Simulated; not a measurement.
## hcp Re

Calculation: PBE (plane waves, PAW).

Run with plane-wave cutoff 500 eV, 20×20×1 k mesh (along the axes of the cell as run), Fermi–Dirac smearing 0.1 eV, scalar-relativistic PAW data made under PBE.

Cell: relaxed at this level.

| Property | Value |
|---|---|
| surface energy of the (10-11) face | 3.33 J/m² |
| work function of the (10-11) face | 4.95 eV |

The slab of 12 atoms is relaxed and unreconstructed.

Spin–orbit coupling is not included.
